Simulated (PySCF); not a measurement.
Gas-phase reaction: 3 Al(CH3)Cl2 + C3H6 (cyclic) = 3 AlH3 + 3 t-C2H2Cl2

Computed with PySCF and rigid-rotor harmonic-oscillator thermochemistry at 1 bar. † marks an energy on the PBE0/def2-TZVP geometry and frequencies; other levels use their own. CCSD(T) freezes the core. 6-31G* has spherical d functions here. All species are closed-shell singlets. B3LYP is the form with VWN-RPA correlation. Al(CH3)Cl2, AlH3: computed as isolated molecules; such fragments, hydroxides, amides, oligomers or adducts are transient or little studied in the gas. CCSD(T) isn't extrapolated to the basis-set limit.

CCSD(T)/def2-SVP† gives ΔH°(298 K) = 1602 kJ.

Problem. What do LDA/def2-TZVP†, HF/6-31G*, B3LYP/def2-TZVP† give?

Solution. LDA/def2-TZVP†: 1615 kJ; HF/6-31G*: 1611 kJ; B3LYP/def2-TZVP†: 1560 kJ. For scale, ΔH°(298 K) is 1602 kJ at this level, 1629 kJ at ωB97M-V/def2-TZVP†, and runs from 1488 to 1684 kJ over the 19 levels computed.
